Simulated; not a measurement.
System: chalcopyrite AgGaSe2. Method: RPBE (PAW).

Run with plane-wave cutoff 520 eV, 8×8×8 k mesh, Fermi–Dirac smearing 0.01 eV, no spin polarisation, scalar-relativistic PAW data made under PBE.

On both sides of the equilibrium volume: at 26.328 Å³/atom the pressure is 0.91 GPa and the direct gap at Γ 0.319 eV; at 27.402 Å³/atom they are -0.79 GPa and 0.243 eV. The fitted bulk modulus is 42.6 GPa.

### Question
Work out the volume deformation potential of this gap and its pressure coefficient, in two ways.

### Answer
a_V = dE_g/d ln V = (0.243 − 0.319)/ln(27.402/26.328) = -1.90 eV. Since dP = −B d ln V, dE_g/dP = −a_V/B = 45 meV/GPa. Straight from the pressures: (0.319 − 0.243)/(0.91 − (-0.79)) = 45 meV/GPa. At this level and over this range the gap at Γ widens under pressure.

Spin–orbit coupling is not included.

Note: the cell is over a tenth larger than the published one (another phase or state, or a fault of the published cell, is possible); the bulk modulus comes from volumes at which shape and atoms were relaxed.

The program is a code for electronic structure.
